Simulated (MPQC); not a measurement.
# HNO3 (SMILES O=NOO): HF/STO-3G

What is the vertical ionisation energy of HNO3 at HF/STO-3G? 

The results are computed with MPQC 2.3.1.

## Step 1: The molecule

HNO3: 5 atoms, total charge 0, spin state singlet. SMILES: `O=NOO`. Geometry: relaxed at PBE0-D4/def2-TZVP. This is one conformer, not always the lowest.

Bond lengths: O1–N2 1.180 Å, N2–O3 1.353 Å, O3–O4 1.401 Å, O4–H5 0.984 Å. Angles: O1–N2–O3 114.6°, N2–O3–O4 114.1°, O3–O4–H5 101.0°.

## Step 2: The energy at HF/STO-3G

The input, run.in:

```
% HNO3
molecule<Molecule>: (
   symmetry = c1
   unit = angstrom
   { atoms geometry } = {
      O  [ 0.136350    -0.835310     0.979060 ]
      N  [ -0.871770    -0.628300     0.400790 ]
      O  [ -0.775090     0.288530    -0.589000 ]
      O  [ 0.508600     0.826880    -0.747550 ]
      H  [ 1.001920     0.348200    -0.043280 ]
   }
)
basis<GaussianBasisSet>: (
   name = "STO-3G"
   molecule = $:molecule
   basisdir = "."
   puream = yes
)
mpqc: (
   checkpoint = no
   savestate = no
   restart = no
   do_energy = yes
   do_gradient = no
   optimize = no
   mole<CLHF>: (
      molecule = $:molecule
      basis = $:basis
      total_charge = 0
      memory = 1000000000
      print_evals = yes
      print_npa = yes
      maxiter = 120
      value_accuracy = 1e-08
      guess_wavefunction<CLHF>: (
         molecule = $:molecule
         total_charge = 0
         memory = 1000000000
         value_accuracy = 1e-3
         basis<GaussianBasisSet>: (
            name = "STO-3G"
            molecule = $:molecule
         )
      )
   )
)
```

The basis set STO-3G is read from a file made from the Basis Set Exchange's data (not shown).

Launch:

```sh
$ mpqc -o run.out run.in
```

Log:

```text
MPQC: Massively Parallel Quantum Chemistry
[...]
      CLSCF::init: total charge = 0
[...]
      nbasis = 21
[...]
      iter     1 energy = -274.4594992377 delta = 4.71333e-01
[...]
  LUMO is    17   A =   0.199284
  total scf energy = -275.7011420350
Value of the MolecularEnergy: -275.7011420350
[...]
      symmetry = c1
[...]
```

Run time: 0.16 s. Hardware: 1 thread of Arm Neoverse V1, shared host.

## Step 3: The doublet cation, same level

The input, mol.in:

```
% HNO3
molecule<Molecule>: (
   symmetry = c1
   unit = bohr
   { atoms geometry } = {
      O  [ 0.25766416    -1.57850713     1.85015526 ]
      N  [ -1.64740654    -1.18731492     0.75738333 ]
      O  [ -1.46470782     0.54524268    -1.11304869 ]
      O  [ 0.96111471     1.56257674    -1.41266476 ]
      H  [ 1.89335440     0.65800264    -0.08178735 ]
   }
)
basis<GaussianBasisSet>: (
   name = "STO-3G"
   molecule = $:molecule
   basisdir = "."
   puream = yes
)
mpqc: (
   checkpoint = no
   savestate = no
   restart = no
   do_energy = yes
   do_gradient = no
   optimize = no
   mole<UHF>: (
      molecule = $:molecule
      basis = $:basis
      total_charge = 1
      multiplicity = 2
      memory = 1000000000
      print_evals = yes
      print_npa = yes
      maxiter = 120
      value_accuracy = 1e-08
      guess_wavefunction<ExtendedHuckelWfn>: (
         molecule = $:molecule
         total_charge = 1
         multiplicity = 2
         basis<GaussianBasisSet>: (
            name = "STO-3G"
            molecule = $:molecule
         )
      )
   )
)
```

The basis set STO-3G is read from a file made from the Basis Set Exchange's data (not shown).

Launch:

```sh
$ mpqc mol.in > mol.out
```

Log, shortened:

```text
MPQC: Massively Parallel Quantum Chemistry
[...]
  USCF::init: total charge = 1
[...]
  iter     1 energy = -259.1472627254 delta = 6.33030e-01
[...]
  <S^2>      = 1.106499
  total scf energy = -275.3919981058
Value of the MolecularEnergy: -275.3919981058
[...]
      symmetry = c1
[...]
      nbasis = 21
[...]
    nalpha = 16
    nbeta = 15
[...]
```

Wall time 0.32 s (1 thread of Arm Neoverse V1, shared host).

## Step 4: What came out

At HF/STO-3G:

| quantity | value |
| --- | --- |
| singlet HNO3: total energy | -275.70114 Eh |
| singlet HNO3: HOMO energy | -10.19 eV |
| singlet HNO3: LUMO energy | 5.42 eV |
| singlet HNO3: HOMO–LUMO gap | 15.61 eV |
| doublet cation: total energy | -275.39200 Eh |
| doublet cation: ⟨S²⟩ | 1.106 |
| vertical ionisation energy (to the doublet cation) | 8.412 eV |

Removing an electron at fixed nuclei costs 8.41 eV (194 kcal/mol). −ε(HOMO) before ionisation, 10.19 eV, is 1.77 eV above this ionisation energy. In a minimal basis such a difference can be off by several eV, whatever the method. ⟨S²⟩ (doublet cation) is 1.11 where a pure doublet has 0.75: the reference is spin-contaminated.
